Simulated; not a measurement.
# One elementary step

Start structure (AlH₂Cl, singlet), relaxed at PBE0-D4/def2-TZVP:

```xyz
4
angstrom
Al -0.0447 0.1052 0.1127
Cl 0.5393 -1.2689 -1.3600
H 0.7634 1.4540 0.2107
H -1.2579 -0.2902 1.0366
```

The step: AlH₂Cl ([AlH2][Cl]) → AlH + HCl; bonds formed: Cl2–H3; bonds broken: Al1–Cl2, Al1–H3. Basis: def2-TZVPP and def2-QZVPP; cores frozen in the correlated methods. Extrapolation: Hartree–Fock as exp(−7.88 √X), correlation as X^−2.97. Energies below are by CCSD(T) at an estimated basis limit (MP2 extrapolated from triple and quadruple zeta, plus CCSD(T) − MP2 in triple zeta).

Question: What are the electronic barrier and the energy of the step, from the start structure to the end structure? (An estimate is asked for; the value comes from the calculation.)

Answer: Computed: Barrier 313.6 kJ/mol; step energy 269.7 kJ/mol (uphill); reverse barrier, their difference, 43.8 kJ/mol. Barrier and step energy count from the start structure, the reverse barrier from the end structure.

The saddle point: One imaginary mode of 814i cm⁻¹.
```tsv
pair	start (Å)	saddle (Å)	end (Å)
Cl2–H3	3.15	1.56	1.28
Al1–Cl2	2.10	2.57	2.88
Al1–H3	1.58	1.75	3.40
```

Zero-point energy (harmonic, PBE0-D4): ZPE is 38.0 kJ/mol at the start and 27.2 kJ/mol at the saddle, so the barrier goes from 313.6 to 302.8 kJ/mol.

First-order rate constant out of the start structure at 298 K by transition-state theory, with harmonic vibrational free energies alone and no tunnelling: ΔA‡ = 302.2 kJ/mol, so k = (kB T/h) exp(−ΔA‡/kB T) ≈ 10^-40 s⁻¹ (an order of magnitude at best: rotation, the number of equivalent paths and anharmonicity are left out).

No T1 diagnostic of these runs exceeds 0.015. The restricted Hartree–Fock reference is unstable towards an unrestricted one at one or more of these structures.

Labels in which every atom is bracketed show which atoms are joined, not bond orders.

For scale, one of the runs: CCSD(T)/def2-TZVPP, 112 basis functions (an equivalent command: `dft run in.yaml --threads 2`). The run took about 1.8 s on 2 CPU threads (shared host).
